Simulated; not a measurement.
A made-up structure of CHOS2 (charge +1), singlet:

```
5
angstrom
O 2.0141 1.6199 -1.1101
C 0.8980 -0.5434 0.6477
S 0.8704 0.4184 -0.6950
S -1.1349 0.1197 -1.0945
H -1.5508 1.2105 -0.4138
```

It is relaxed with PBE-D4/def2-SVP and then PBE0-D4/def2-TZVP. Atoms count as bonded within 1.22 times the sum of their covalent radii (H–H: 0.88 Å). The end point is not checked to be a true minimum.

(1) Does its bonding change? (Judge from chemistry; the calculation decides.)

Answers

(1) By the calculation: Yes. Formed: C2–S4; broken: S3–S4.

Where it ends: The first stage lowers the energy by 4.57 eV in 23 steps. It ends as CHOS₂ ([O][S][C][SH]), total charge +1:
```csv
atom,x (Å),y (Å),z (Å)
O1,2.4180,1.4964,-0.9969
C2,0.1591,0.3518,-0.6152
S3,1.7684,0.2811,-0.5676
S4,-1.3842,0.1353,-0.8480
H5,-1.8645,0.5604,0.3621
```

Labels in which every atom is bracketed show which atoms are joined, not bond orders.

For scale, one of the runs: PBE0-D4/def2-TZVP relaxation, 142 basis functions, launched by `dft run in.yaml --threads 2 --pin off --events-out ev --progress --plain --max-ram 4352MiB`. Hardware: 2 CPU threads of an Arm Neoverse V2, shared host. Wall time about 48 s.
